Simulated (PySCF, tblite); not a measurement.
Isomers of C4H5NO, one GFN2-xTB conformer each. Single-point energies are computed at PBE0/pcSseg-1 (PySCF, gas phase, no added dispersion term), electronic only.

Question: Rank them by PBE0/pcSseg-1 energy, lowest first (kJ/mol).
A. `[H]/[N:4]=[C:3](/[CH:2]=[CH2:1])[CH:5]=[O:6]` with C1–C2–C3–N4 0°, C2–C3–C5–O6 180°
B. `C[C@@]1(C#N)CO1`

Answer: A (0.0), B (10.7).

As drawn, the lower has a C=O bond, a C=N bond and an N–H bond, which the higher lacks; the higher has a three-membered ring and a C≡N group, which the lower lacks. GFN2-xTB itself gives, in the same order: 65.9, 0.0. GFN2-xTB puts C[C@@]1(C#N)CO1 lowest instead.

Question: Which frontier levels, dipoles and rotational constants go with these structures?

Answer: 
| SMILES | HOMO (eV, PBE0/pcSseg-1) | LUMO (eV) | dipole (D) | A, B, C (MHz) |
| --- | --- | --- | --- | --- |
| [H]/N=C(/C=C)C=O | -7.70 | -2.76 | 2.52 | 10440, 2293, 1880 |
| C[C@@]1(C#N)CO1 | -8.77 | 0.13 | 3.97 | 6061, 3300, 2513 |

Question: What happens when harmonic zero-point energies from GFN2-xTB frequencies are added?

Answer: 
```
          SMILES  ZPE (kJ/mol)  electronic (kJ/mol)  with ZPE (kJ/mol)
[H]/N=C(/C=C)C=O         210.4                  0.0                0.0
 C[C@@]1(C#N)CO1         216.4                 10.7               16.7
```

The zero-point energies span 6.0 kJ/mol. The order is unchanged.

Wall time of the runs with 11 atoms in the input: PBE0/pcSseg-1 NMR shielding in PySCF (2 runs), 8.1 to 13 s each. They ran on one thread of Arm Neoverse V1 or Intel Xeon 6975P-C. The times give a sense of scale. The hosts were shared, so the times are rough.
